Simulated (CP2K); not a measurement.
**BOF (fluoro(oxo)borane) at PM3**

What is the vertical singlet–triplet gap of BOF (fluoro(oxo)borane) at PM3? 

The results are computed with CP2K 2026.2.

4 further runs of the same task are left out: 2 that didn't finish, 2 set aside as unsound or not needed.

## (1) The structure to begin with

BOF: 3 atoms, total charge 0, spin state singlet. As SMILES, `O=BF`. The shape is that of a PBE0-D4/def2-TZVP optimisation.

Bond lengths: O1–B2 1.206 Å, B2–F3 1.282 Å. Angles: O1–B2–F3 180.0°.

## (2) A single-point energy at PM3

Contents of job.inp:

```
&GLOBAL
   PROJECT job
   RUN_TYPE ENERGY
   PRINT_LEVEL MEDIUM
&END GLOBAL

&FORCE_EVAL
   METHOD Quickstep
   &DFT
      CHARGE 0
      MULTIPLICITY 1
      &QS
         METHOD PM3
         EPS_DEFAULT 1.0E-10
         &SE
            &COULOMB
               CUTOFF [angstrom] 50
               RC_RANGE [angstrom] 0
            &END COULOMB
            &EXCHANGE
               CUTOFF [angstrom] 50
               RC_RANGE [angstrom] 0
            &END EXCHANGE
         &END SE
      &END QS
      ! cluster boundary conditions
      &POISSON
         PERIODIC NONE
         POISSON_SOLVER ANALYTIC
      &END POISSON
      ! SCF settings
      &SCF
         SCF_GUESS ATOMIC
         EPS_SCF 1.0E-07
         MAX_SCF 100
         &DIAGONALIZATION
            ALGORITHM STANDARD
         &END DIAGONALIZATION
         &MIXING
            METHOD DIRECT_P_MIXING
            ALPHA 0.4
         &END MIXING
      &END SCF
      &PRINT
         &MOMENTS
            PERIODIC F
            REFERENCE COM
            MAX_MOMENT 1
         &END MOMENTS
         &MO ON
            ENERGIES T
            OCCUPATION_NUMBERS T
            NDIGITS 6
            &EACH
               QS_SCF 0
            &END EACH
            ADD_LAST NUMERIC
         &END MO
         &HIRSHFELD OFF
         &END HIRSHFELD
      &END PRINT
   &END DFT
   &SUBSYS
      ! vacuum box
      &CELL
         ABC [angstrom] 14 13.1 13
         PERIODIC NONE
      &END CELL
      &COORD
         SCALED T
         O    0.57094643   0.45641603   0.53729615
         B    0.50217500   0.49866794   0.50114231
         F    0.42905357   0.54358397   0.46270385
      &END COORD
   &END SUBSYS
&END FORCE_EVAL
```

The run is started by

```bash
$ OMP_NUM_THREADS=1 cp2k.psmp -i job.inp -o job.out
```

Output:

```text
CP2K| version string:                                       CP2K version 2026.2
[...]
 GLOBAL| Method name                                                        CP2K
[...]
 GLOBAL| Run type                                                         ENERGY
[...]
                             - Atoms:                                          3
[...]
                             - Spherical basis functions:                     12
[...]
 Number of electrons:                                                         16
[...]
     1 P_Mix/Diag. 0.40E+00    0.0     0.45804533       -26.5610228647 -2.66E+01
[...]
    16 DIIS/Diag.  0.28E-07    0.0     0.00000004       -29.1799347485 -1.63E-12
  *** SCF run converged in    16 steps ***
  Core-core repulsion energy [eV]:                            542.09459730935657
  Core Hamiltonian energy [eV]:                             -1357.88282757074376
  Two-electron integral energy [eV]:                           43.52364982268010
  Electronic energy [eV]:                                   -1336.12100265940353
  Total energy [eV]:                                         -794.02640535004707
  Atomic reference energy [eV]:                               788.25558732300362
  Heat of formation [kcal/mol]:                              -133.07823568558427
[...]
 SE_DIPOLE| Moment [Debye]          0.80213034      -0.46132643       0.39161789
 SE_DIPOLE| Derivative [a.u.]       0.00000000       0.00000000       0.00000000
 ENERGY| Total FORCE_EVAL ( QS ) energy [hartree]            -29.179934748476043
[...]
```

Wall time 0.26 s (1 thread of Arm Neoverse V1, shared host).

## (3) The triplet at the same level

Contents of calc.inp:

```
&GLOBAL
  PROJECT_NAME calc
  RUN_TYPE ENERGY
  PRINT_LEVEL MEDIUM
&END

&FORCE_EVAL
  METHOD QS
  &DFT
    CHARGE 0
    MULTIPLICITY 3
    UNRESTRICTED_KOHN_SHAM T
    # Quickstep
    &QS
      METHOD PM3
      EPS_DEFAULT 1.0E-10
      &SE
        &COULOMB
          CUTOFF [angstrom] 50
          RC_RANGE [angstrom] 0
        &END
        &EXCHANGE
          CUTOFF [angstrom] 50
          RC_RANGE [angstrom] 0
        &END
      &END
    &END
    &POISSON
      PERIODIC NONE
      POISSON_SOLVER ANALYTIC
    &END
    &SCF
      SCF_GUESS ATOMIC
      EPS_SCF 1.0E-07
      MAX_SCF 100
      &DIAGONALIZATION
        ALGORITHM STANDARD
      &END
      &MIXING
        METHOD DIRECT_P_MIXING
        ALPHA 0.4
      &END
    &END
    # extra output
    &PRINT
      &MOMENTS
        PERIODIC F
        REFERENCE COM
        MAX_MOMENT 1
      &END
      &MO ON
        ENERGIES T
        OCCUPATION_NUMBERS T
        NDIGITS 6
        &EACH
          QS_SCF 0
        &END
        ADD_LAST NUMERIC
      &END
      &HIRSHFELD OFF
      &END
    &END
  &END
  # structure
  &SUBSYS
    # box in angstrom
    &CELL
      ABC [angstrom] 14 13.1 13
      PERIODIC NONE
    &END
    &COORD
      SCALED T
      O    0.57094643   0.45641603   0.53729615
      B    0.50217500   0.49866794   0.50114231
      F    0.42905357   0.54358397   0.46270385
    &END
  &END
&END
```

The run is started by

```bash
$ OMP_NUM_THREADS=1 cp2k.psmp -i calc.inp > calc.out 2>&1
```

Output:

```text
CP2K| version string:                                       CP2K version 2026.2
[...]
 GLOBAL| Method name                                                        CP2K
[...]
 GLOBAL| Run type                                                         ENERGY
[...]
                             - Atoms:                                          3
[...]
                             - Spherical basis functions:                     12
[...]
 Number of electrons:                                                          9
[...]
     1 P_Mix/Diag. 0.40E+00    0.0     0.51384958       -26.5610228647 -2.66E+01
[...]
    20 DIIS/Diag.  0.52E-07    0.0     0.00000006       -28.9967019438  1.07E-14
  *** SCF run converged in    20 steps ***
  Core-core repulsion energy [eV]:                            542.09459730935657
  Core Hamiltonian energy [eV]:                             -1331.00243700987403
  Two-electron integral energy [eV]:                           -0.26509493520248
  Electronic energy [eV]:                                   -1331.13498447747520
  Total energy [eV]:                                         -789.04038716811863
  Atomic reference energy [eV]:                               788.25558732300362
  Heat of formation [kcal/mol]:                               -18.09791580063461
[...]
 SE_DIPOLE| Moment [Debye]         -0.12171861       0.07017575      -0.05947065
 SE_DIPOLE| Derivative [a.u.]       0.00000000       0.00000000       0.00000000
 ENERGY| Total FORCE_EVAL ( QS ) energy [hartree]            -28.996701943845007
[...]
```

Run time: 0.28 s. Hardware: 1 thread of Arm Neoverse V1, shared host.

## (4) Results

Level: PM3.

| quantity | value |
| --- | --- |
| singlet: total energy | -29.17993 Eh |
| singlet: dipole moment | 1.00 D |
| singlet: HOMO energy | -13.18 eV |
| singlet: heat of formation | -133.1 kcal/mol |
| triplet: total energy | -28.99670 Eh |
| triplet: dipole moment | 0.15 D |
| triplet: HOMO energy (highest over α and β) | -7.64 eV |
| triplet: heat of formation | -18.1 kcal/mol |
| vertical energy of the triplet above the singlet | 4.986 eV |

**Reading.** At this shape the triplet lies 4.99 eV (481 kJ/mol) above the singlet.
